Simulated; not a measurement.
## Match the barriers

Saddle point of C$_{2}$H$_{3}$Cl$_{2}$F, closed shell (C₂H₃Cl₂F (FC(Cl)CCl) → C₂H₂Cl₂ (ClC=CCl) + HF; bonds formed: F1–H8; bonds broken: F1–C2, C5–H8), PBE0-D4/def2-TZVP structure:

```
atom    x (Å)    y (Å)    z (Å)
  F1   1.0589  -1.2468  -0.7522
  C2   0.3387   0.5112  -0.3689
 Cl3  -0.3193   1.0210  -1.8237
  H4   1.3458   0.8561  -0.1766
  C5  -0.4215  -0.0507   0.6802
 Cl6  -2.1467  -0.1634   0.5548
  H7  -0.0689   0.1595   1.6842
  H8   0.2131  -1.0870   0.2021
```

Program: an electronic-structure code. Basis: def2-TZVPP, with def2-QZVPP for the basis limit. Cores are frozen in the correlated methods. Extrapolation: Hartree–Fock as exp(−7.88 √X), correlation as X^−2.97. Four methods, as single points on the PBE0-D4 structures, gave these electronic barriers from the start structure: 54.40, 64.91, 72.67, 85.19 kcal/mol.

(1) The methods were, in alphabetical order, BHLYP-D4, HF, PBE0-D4, SPW92. Which gave which? (Judge from chemistry; the calculation decides.)

No T1 diagnostic of these runs exceeds 0.019.

Answers

(1) The calculation gives: SPW92 54.40; PBE0-D4 64.91; BHLYP-D4 72.67; HF 85.19 kcal/mol. For comparison, CCSD(T) at an estimated basis limit (MP2 extrapolated from triple and quadruple zeta, plus CCSD(T) − MP2 in triple zeta) gives 68.03 kcal/mol.

For scale, one of the runs: CCSD(T)/def2-TZVPP, 219 basis functions, launched by `dft run in.yaml --threads 4 --pin off --events-out ev --progress --plain --max-ram 9574MiB`. Time: 28 s of wall clock on 4 CPU threads of an AMD EPYC 9R45; the host was shared. Peak host memory: 3.4 GiB.
